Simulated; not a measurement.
Species: C2H6N, charge 0, multiplicity 2. SMILES: N[CH]C
Structure (B3LYP-D3(BJ)/def2-TZVP minimum search):
```xyz
9

C      1.2289    -0.2653    -0.0845
C     -0.0679     0.1514     0.5104
N     -1.1869     0.1736    -0.3274
H      1.5845     0.4305    -0.8614
H      2.0033    -0.3268     0.6805
H      1.1541    -1.2515    -0.5578
H     -0.0803     0.8891     1.3029
H     -2.0677     0.3344     0.1386
H     -1.2520    -0.6074    -0.9664
```
Charge 0, spin multiplicity 2.

Wanted: enthalpy of formation at 298 K, in kcal/mol. Terms: 6-31G* and kin with 6d, 5d where marked; valence correlation only; no spin-orbit coupling; non-relativistic; dispersion terms only where a functional's name holds one; open shells spin-unrestricted. Basis-set limits of correlation are two-point, X^-3; Hartree-Fock from the larger set. [CCSD(T)-MP2]/basis is that difference in the basis named. Ab initio and DFT rows: single points at B3LYP-D3(BJ) geometries, with unscaled harmonic terms from B3LYP/6-31G* at its own minima, enthalpies of formation by atomisation with measured atoms.

| species | coefficient | E at B3LYP/6-31G*, Eh | E at wB97X-V/def2-TZVPD, Eh | H(298 K) - E, kcal/mol |
|---|---|---|---|---|
| C[CH]N | +1 | -134.51558 | -134.52866 | 53.08 |
| C atom | -2 | -37.84628 | -37.84665 | - |
| H atom | -6 | -0.50027 | -0.50049 | - |
| N atom | -1 | -54.58449 | -54.58636 | - |

The atoms take no thermal term, since their enthalpies of formation at 0 K are used: the result is the sum of coefficient times E, plus the molecule's thermal term, plus number times (enthalpy of formation minus H(298) - H(0)) over the atoms. Measured values of the atoms (G2/97 table in ASE), kcal/mol:

```csv
atom,number,enthalpy of formation of the gas at 0 K,H(298) - H(0) of the element's standard state
C,2,169.98,0.25
H,6,51.63,1.01
N,1,112.53,1.04
```

Coupled cluster is a level with limits of its own, used here on species with T1 under 0.025 (0.045 for open shells) and stable references: RI-MP2/CBS(cc-pVTZ,cc-pVQZ)+[CCSD(T)-MP2]/cc-pVTZ. Value to compare with, RI-MP2/CBS(cc-pVTZ,cc-pVQZ)+[CCSD(T)-MP2]/cc-pVTZ: 29.5 kcal/mol. 1 Eh = 627.5095 kcal/mol.

Compute it at each level from the table, and compare with RI-MP2/CBS(cc-pVTZ,cc-pVQZ)+[CCSD(T)-MP2]/cc-pVTZ.


- B3LYP/6-31G*: the sum of coefficient times E is -1.23691 Eh, or -776.17 kcal/mol; the thermal terms add 53.08; the atoms' measured terms add 754.67. Result: 31.6 kcal/mol. Its difference against RI-MP2/CBS(cc-pVTZ,cc-pVQZ)+[CCSD(T)-MP2]/cc-pVTZ is 2.1 kcal/mol.
- wB97X-V/def2-TZVPD: the sum of coefficient times E is -1.24606 Eh, or -781.91 kcal/mol; the thermal terms add 53.08; the atoms' measured terms add 754.67. Result: 25.8 kcal/mol. Its difference against RI-MP2/CBS(cc-pVTZ,cc-pVQZ)+[CCSD(T)-MP2]/cc-pVTZ is -3.7 kcal/mol.
